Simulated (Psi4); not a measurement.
# AlH (SMILES [AlH]) at revPBE/def2-TZVPPD

Aim: the vertical ionisation energy of AlH at revPBE/def2-TZVPPD, from 2 runs. Input form: a Python script.

Program for the calculation: Psi4 1.11.

2 further runs of the same task are left out: 2 set aside as unsound or not needed.

**1. The system as given**

AlH has 2 atoms, charge 0, and is taken as a singlet. As SMILES, `[AlH]`. The shape is that of a PBE0-D4/def2-TZVP optimisation.

Bond lengths: Al1–H2 1.665 Å.

**2. Energy and forces at revPBE/def2-TZVPPD**

File alh.xyz:

```xyz
2
AlH
Al     0.000000     0.000000    -0.025640
H      0.000000     0.000000     1.639110
```

File job.py:

```python
import psi4

psi4.set_memory(1600000000)
psi4.set_num_threads(1)
psi4.core.set_output_file('alh.out', False)

with open('alh.xyz') as f:
    atoms = ''.join(f.readlines()[2:])
geom = psi4.geometry('0 1\n' + atoms + 'symmetry c1')

psi4.set_options(dict(puream=True, e_convergence=1e-09, d_convergence=1e-08, scf_type='pk', dft_radial_points=99, dft_spherical_points=590))

energy_value, wavefunction = psi4.gradient('revpbe/def2-TZVPPD', molecule=geom, return_wfn=True)
psi4.oeprop(wavefunction, 'QUADRUPOLE', 'DIPOLE', 'LOWDIN_CHARGES')
print('gradient / Eh bohr^-1')
print(energy_value.np.round(6))
print(f'energy = {wavefunction.energy():.10f} Eh')
```

On the command line:

```console
$ python job.py
```

alh.out:

```text
[...]
  Running in c1 symmetry.
[...]
  Nuclear repulsion =    4.132334427817990
[...]
  Multiplicity = 1
[...]
  Nalpha       = 7
  Nbeta        = 7
[...]
    Number of basis functions: 65
[...]
   @RKS iter   1:  -242.89129289337569   -2.86643e-01   4.17940e-03 ADIIS/DIIS
[...]
   @RKS iter   9:  -242.92791816403374   -5.96856e-13   3.79459e-09 DIIS
[...]
    Orbital Energies [Eh]
    ---------------------
    Doubly Occupied:
       1A    -55.403850     2A     -3.946943     3A     -2.547224
       4A     -2.547224     5A     -2.537717     6A     -0.324389
       7A     -0.180024
[...]
  @RKS Final Energy:  -242.92791816403374
   => Energetics <=
    Nuclear Repulsion Energy =              4.1323344278179901
    One-Electron Energy =                -345.6448401766414804
    Two-Electron Energy =                 117.4733081376982113
    DFT Exchange-Correlation Energy =     -18.8887205529084348
    Empirical Dispersion Energy =           0.0000000000000000
    VV10 Nonlocal Energy =                  0.0000000000000000
    Total Energy =                       -242.9279181640337413
[...]
  -Total Gradient:
     Atom            X                  Y                   Z
    ------   -----------------  -----------------  -----------------
       1       -0.000000000218     0.000000000271     0.003044991321
       2        0.000000000218    -0.000000000271    -0.003044958868
[...]
 Multipole Moments:
 ------------------------------------------------------------------------------------
     Multipole            Electronic (a.u.)      Nuclear  (a.u.)        Total (a.u.)
 ------------------------------------------------------------------------------------
 L = 1.  Multiply by 2.5417464519 to convert [e a0] to [Debye]
 Dipole X            :         -0.0000000            0.0000000           -0.0000000
 Dipole Y            :          0.0000000            0.0000000            0.0000000
 Dipole Z            :         -1.6159367            1.5600499           -0.0558868
 Magnitude           :                                                    0.0558868
 L = 2.  Multiply by 1.3450342976 to convert [e a0^2] to [Debye ang]
 Quadrupole XX       :         -9.2565034            0.0000000           -9.2565034
 Quadrupole XY       :          0.0000000            0.0000000            0.0000000
[...]
```

The script printed:

```text
gradient / Eh bohr^-1
[[-0.        0.        0.003045]
 [ 0.       -0.       -0.003045]]
energy = -242.9279181640 Eh
```

It took 3.9 s on 1 thread of Intel Xeon 6975P-C (Granite Rapids), shared host; peak memory 0.44 GiB.

**3. The doublet cation, same level**

alh.xyz is that of step 2.

File calc.py:

```python
import psi4

psi4.set_memory(1600000000)
psi4.set_num_threads(1)
psi4.core.set_output_file('output.dat', False)

with open('alh.xyz') as f:
    atoms = ''.join(f.readlines()[2:])
geom = psi4.geometry('1 2\n' + atoms + 'symmetry c1\nno_reorient\nno_com')

psi4.set_options({
    'reference': 'uks',
    'puream': True,
    'e_convergence': 1e-09,
    'd_convergence': 1e-08,
    'scf_type': 'pk',
    'dft_radial_points': 99,
    'dft_spherical_points': 590,
    'maxiter': 100,
})

e_tot, wfn = psi4.gradient('revpbe/def2-TZVPPD', return_wfn=True)
print('gradient / Eh bohr^-1')
print(e_tot.np.round(6))
print(f'energy = {wfn.energy():.10f} Eh')
```

On the command line:

```console
$ python calc.py
```

output.dat:

```text
[...]
  Running in c1 symmetry.
[...]
  Nuclear repulsion =    4.132334427817991
[...]
  Multiplicity = 2
[...]
  Nalpha       = 7
  Nbeta        = 6
[...]
    Number of basis functions: 65
[...]
   @UKS iter   1:  -242.60267620086222    1.97360e-03   3.37376e-03 DIIS/ADIIS
[...]
   @UKS iter   9:  -242.63031366265645   -3.96568e-10   8.69254e-09 DIIS
[...]
   @S^2 Observed:                7.568685388E-01
[...]
    Orbital Energies [Eh]
    ---------------------
    Alpha Occupied:
       1A    -55.736118     2A     -4.274310     3A     -2.873987
       4A     -2.873987     5A     -2.867561     6A     -0.616322
       7A     -0.479013
    Alpha Virtual:
       8A     -0.344323     9A     -0.344323    10A     -0.219603
      11A     -0.152215    12A     -0.139431    13A     -0.139431
      14A     -0.122180    15A     -0.122180    16A     -0.089749
      17A     -0.040859    18A     -0.029031    19A     -0.029031
      20A      0.006596    21A      0.006596    22A      0.023769
      23A      0.023769    24A      0.033901    25A      0.065598
[...]
  @UKS Final Energy:  -242.63031366265645
   => Energetics <=
    Nuclear Repulsion Energy =              4.1323344278179910
    One-Electron Energy =                -341.2701975007483952
    Two-Electron Energy =                 113.1649085387735170
    DFT Exchange-Correlation Energy =     -18.6573591284995466
    Empirical Dispersion Energy =           0.0000000000000000
    VV10 Nonlocal Energy =                  0.0000000000000000
    Total Energy =                       -242.6303136626564481
[...]
 Multipole Moments:
 ------------------------------------------------------------------------------------
     Multipole            Electronic (a.u.)      Nuclear  (a.u.)        Total (a.u.)
 ------------------------------------------------------------------------------------
 L = 1.  Multiply by 2.5417464519 to convert [e a0] to [Debye]
 Dipole X            :         -0.0000000            0.0000000           -0.0000000
 Dipole Y            :         -0.0000000            0.0000000           -0.0000000
 Dipole Z            :         -2.5202052            2.4675855           -0.0526197
 Magnitude           :                                                    0.0526197
[...]
  -Total Gradient:
     Atom            X                  Y                   Z
    ------   -----------------  -----------------  -----------------
       1        0.000000000001     0.000000000001    -0.005103281339
       2       -0.000000000001    -0.000000000000     0.005103287850
[...]
```

On the terminal:

```text
gradient / Eh bohr^-1
[[ 0.        0.       -0.005103]
 [-0.       -0.        0.005103]]
energy = -242.6303136627 Eh
```

Run time: 4.8 s. Hardware: 1 thread of Intel Xeon 6975P-C (Granite Rapids), shared host; peak memory 0.44 GiB.

**4. Summary of results**

At revPBE/def2-TZVPPD:

| quantity | value |
| --- | --- |
| singlet AlH: total energy | -242.92792 Eh |
| singlet AlH: dipole moment | 0.14 D |
| singlet AlH: HOMO energy | -4.90 eV |
| singlet AlH: LUMO energy | -2.50 eV |
| singlet AlH: HOMO–LUMO gap | 2.40 eV |
| singlet AlH: largest force on an atom | 0.157 eV/Å |
| doublet cation: total energy | -242.63031 Eh |
| doublet cation: HOMO energy (highest over α and β) | -13.03 eV |
| doublet cation: LUMO energy (lowest over α and β) | -11.25 eV |
| doublet cation: ⟨S²⟩ | 0.757 |
| doublet cation: largest force on an atom | 0.262 eV/Å |
| vertical ionisation energy (to the doublet cation) | 8.098 eV |

In words: Removing an electron at fixed nuclei costs 8.10 eV (187 kcal/mol). The negative HOMO energy of the first species, 4.90 eV, lies 3.20 eV below that difference.
